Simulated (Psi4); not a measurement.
# BNH5F (SMILES [NH3+][BH2-]F): BHLYP/aug-cc-pVTZ (density fitting)

What is the energy difference between two shapes of BNH5F at BHLYP/aug-cc-pVTZ (density fitting)? 

The results are computed with Psi4 1.11.

3 further runs of the same task are left out: 3 set aside as unsound or not needed.

## 1. The structure to begin with

The species is BNH5F (8 atoms), meant as a singlet with charge 0. SMILES: `[NH3+][BH2-]F`. The shape is that of a GFN2-xTB optimisation.

Bond lengths: N1–B2 1.679 Å, B2–F3 1.386 Å, N1–H4 1.015 Å, N1–H5 1.015 Å, N1–H6 1.013 Å, B2–H7 1.190 Å, B2–H8 1.191 Å. Some angles: N1–B2–F3 101.2°, N1–B2–H7 106.2°, N1–B2–H8 106.3°, F3–B2–H7 112.2°, F3–B2–H8 112.2°, B2–N1–H4 106.9°, B2–N1–H5 106.8°, B2–N1–H6 111.4°, H7–B2–H8 117.0°, H4–N1–H5 109.5°.

## 2. The energy at BHLYP/aug-cc-pVTZ (density fitting)

The input, job.dat:

```
memory 1600 mb

molecule {
  0 1
  N
  B 1 1.679384
  F 2 1.386207 1 101.16678
  H 1 1.014797 2 106.91438 3 59.11585
  H 1 1.014819 4 109.47388 2 115.33672
  H 1 1.012702 4 111.01748 5 122.94326
  H 2 1.189957 3 112.21403 1 -112.86083
  H 2 1.190736 7 117.0377 3 131.83797
  units angstrom
}

set {
  basis     aug-cc-pVTZ
  reference rks
  scf_type  mem_df
}

energy('bhhlyp')
print_variables()
```

Run with:

```
psi4 -i job.dat -o job.out -n 1
```

job.out:

```text
[...]
  Running in c1 symmetry.
[...]
  Nuclear repulsion =   76.454776480935152
[...]
  Multiplicity = 1
[...]
  Nalpha       = 13
  Nbeta        = 13
[...]
    Number of basis functions: 253
[...]
   @DF-RKS iter   1:  -182.30977211231843   -5.56701e-01   2.71400e-03 DIIS/ADIIS
[...]
   @DF-RKS iter   7:  -182.50693887201976   -7.96969e-07   7.46666e-07 DIIS
[...]
    Orbital Energies [Eh]
    ---------------------
    Doubly Occupied:
       1A    -25.232051     2A    -14.879105     3A     -7.064050
       4A     -1.289109     5A     -1.074749     6A     -0.640219
       7A     -0.635827     8A     -0.614688     9A     -0.514718
      10A     -0.488209    11A     -0.475258    12A     -0.390560
      13A     -0.333428
[...]
  @DF-RKS Final Energy:  -182.50693887201976
   => Energetics <=
    Nuclear Repulsion Energy =             76.4547764809351520
    One-Electron Energy =                -401.9510508793817962
    Two-Electron Energy =                 155.0978728425164093
    DFT Exchange-Correlation Energy =     -12.1085373160895315
    Empirical Dispersion Energy =           0.0000000000000000
    VV10 Nonlocal Energy =                  0.0000000000000000
    Total Energy =                       -182.5069388720197594
[...]
 Multipole Moments:
 ------------------------------------------------------------------------------------
     Multipole            Electronic (a.u.)      Nuclear  (a.u.)        Total (a.u.)
 ------------------------------------------------------------------------------------
 L = 1.  Multiply by 2.5417464519 to convert [e a0] to [Debye]
 Dipole X            :          0.0001151            0.0001300            0.0002451
 Dipole Y            :         -3.1159647            3.6126760            0.4967113
 Dipole Z            :          1.7976700           -3.8929060           -2.0952360
 Magnitude           :                                                    2.1533081
[...]
```

It took 26 s on 1 thread of Intel Xeon at 2.80GHz (Skylake/Cascade Lake), shared host; peak memory 1.1 GiB.

## 3. The distorted shape at the same level

The input, run.py:

```python
import psi4

psi4.set_memory('1600 MB')
psi4.set_num_threads(1)
psi4.core.set_output_file('bfh5n.out', False)

m = psi4.geometry("""
0 1
N
B 1 1.769222
F 2 1.347243 1 95.78186
H 1 1.053088 2 108.33629 3 57.19186
H 1 0.940792 4 111.14555 2 117.74769
H 1 1.112891 5 116.05533 4 -124.07629
H 2 1.0889 3 121.4697 1 -109.73757
H 2 1.142663 7 121.8095 3 141.69428
""")

psi4.set_options(dict(reference='rks', scf_type='mem_df'))

energy_value = psi4.energy("bhhlyp/aug-cc-pVTZ")
print(f'total energy {energy_value:.8f} hartree = {energy_value * 27.211386:.5f} eV')
for k, v in sorted(psi4.core.scalar_variables().items()):
    print(f'{k:45s} {v:18.10f}')
```

Run with:

```
python run.py
```

bfh5n.out:

```text
[...]
  Running in c1 symmetry.
[...]
  Nuclear repulsion =   76.919816354512406
[...]
  Multiplicity = 1
[...]
  Nalpha       = 13
  Nbeta        = 13
[...]
    Number of basis functions: 253
[...]
   @DF-RKS iter   1:  -182.27010260189769   -5.48612e-01   2.75868e-03 DIIS/ADIIS
[...]
   @DF-RKS iter   8:  -182.47716146957873   -2.94741e-08   1.45354e-07 DIIS
[...]
    Orbital Energies [Eh]
    ---------------------
    Doubly Occupied:
       1A    -25.235415     2A    -14.863461     3A     -7.051037
       4A     -1.302624     5A     -1.047139     6A     -0.637018
       7A     -0.615016     8A     -0.593824     9A     -0.512537
      10A     -0.502690    11A     -0.482392    12A     -0.385399
      13A     -0.343603
[...]
  @DF-RKS Final Energy:  -182.47716146957873
   => Energetics <=
    Nuclear Repulsion Energy =             76.9198163545124061
    One-Electron Energy =                -402.9299151341855350
    Two-Electron Energy =                 155.6569538857842190
    DFT Exchange-Correlation Energy =     -12.1240165756898399
    Empirical Dispersion Energy =           0.0000000000000000
    VV10 Nonlocal Energy =                  0.0000000000000000
    Total Energy =                       -182.4771614695787321
[...]
 Multipole Moments:
 ------------------------------------------------------------------------------------
     Multipole            Electronic (a.u.)      Nuclear  (a.u.)        Total (a.u.)
 ------------------------------------------------------------------------------------
 L = 1.  Multiply by 2.5417464519 to convert [e a0] to [Debye]
 Dipole X            :          0.3608648           -0.3196692            0.0411956
 Dipole Y            :         -3.1012906            3.6543974            0.5531068
 Dipole Z            :          2.1375225           -3.9117263           -1.7742038
 Magnitude           :                                                    1.8588769
[...]
```

Standard output:

```text
total energy -182.47716147 hartree = -4965.45648 eV
CURRENT ENERGY                                   -182.4771614696
CURRENT REFERENCE ENERGY                         -182.4771614696
DD SOLVATION ENERGY                                 0.0000000000
DFT FUNCTIONAL TOTAL ENERGY                      -182.4771614696
DFT TOTAL ENERGY                                 -182.4771614696
DFT VV10 ENERGY                                     0.0000000000
DFT XC ENERGY                                     -12.1240165757
GRID ELECTRONS ALPHA                               12.9999910622
GRID ELECTRONS BETA                                12.9999910622
GRID ELECTRONS TOTAL                               25.9999821244
NUCLEAR REPULSION ENERGY                           76.9198163545
ONE-ELECTRON ENERGY                              -402.9299151342
PCM POLARIZATION ENERGY                             0.0000000000
PE ENERGY                                           0.0000000000
SCF ITERATION ENERGY                             -182.4771614696
SCF ITERATIONS                                      8.0000000000
SCF TOTAL ENERGY                                 -182.4771614696
TWO-ELECTRON ENERGY                               155.6569538858
XC GRID RADIAL POINTS                              75.0000000000
XC GRID SPHERICAL POINTS                          302.0000000000
XC GRID TOTAL POINTS                           174216.0000000000
```

Run time: 29 s. Hardware: 1 thread of Intel Xeon at 2.80GHz (Skylake/Cascade Lake), shared host; peak memory 1.1 GiB.

## 4. Summary of results

Level: BHLYP/aug-cc-pVTZ (density fitting).

| quantity | value |
| --- | --- |
| first shape: total energy | -182.50694 Eh |
| first shape: dipole moment | 5.47 D |
| first shape: HOMO energy | -9.07 eV |
| first shape: LUMO energy | -0.46 eV |
| first shape: HOMO–LUMO gap | 8.61 eV |
| distorted shape: total energy | -182.47716 Eh |
| distorted shape: dipole moment | 4.72 D |
| distorted shape: HOMO energy | -9.35 eV |
| distorted shape: LUMO energy | -0.38 eV |
| distorted shape: HOMO–LUMO gap | 8.97 eV |
| energy change with the atoms displaced | 0.810 eV |

With the atoms displaced the energy rises by 0.81 eV (18.7 kcal/mol). The first shape isn't relaxed at this level, so the change isn't measured from a minimum.
